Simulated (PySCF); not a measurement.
These 2 structures share the formula C3H2ClNS. Theory: PBE0-D3(BJ)/def2-SVP geometry optimisation, gas phase in PySCF. Energies are electronic, without zero-point or thermal terms, for one conformer each. No frequencies were run at this level. Point groups hold within 0.08 Å.

**Question.** Order them by energy at this level, lowest first, and give relative energies in kJ/mol.
A. 2-chlorothiazole (`Clc1nccs1`)
B. `ClC1=CSC=N1`

**Answer.** B (0.0), A (1.9).

Neighbours about 10 kJ/mol apart or less (Clc1cscn1 and Clc1nccs1) can change places with a better method, another conformer or zero-point energy.

| SMILES | E (Eh) | E rel (kJ/mol) | dipole (D) | point group | A, B, C (MHz) |
| --- | --- | --- | --- | --- | --- |
| Clc1cscn1 | -1027.77828 | 0.0 | 2.42 | Cs | 7536, 1551, 1286 |
| Clc1nccs1 | -1027.77756 | 1.9 | 2.26 | Cs | 5480, 1948, 1437 |

**Question.** As an exercise, what shares would exp(−E/RT) give at 500 K from these electronic energies alone (no entropy, no degeneracies)?

**Answer.** RT = 4.157 kJ/mol: Clc1cscn1 61.1 %, Clc1nccs1 38.9 %.

Time and hardware: of two timed runs behind this (PBE0-D3(BJ)/def2-SVP geometry optimisation; inputs of 8 atoms), the shorter took 14 s of wall time and the longer 28 s, on one thread of Arm Neoverse V1 (where recorded). Some hosts were shared, so the times are rough.
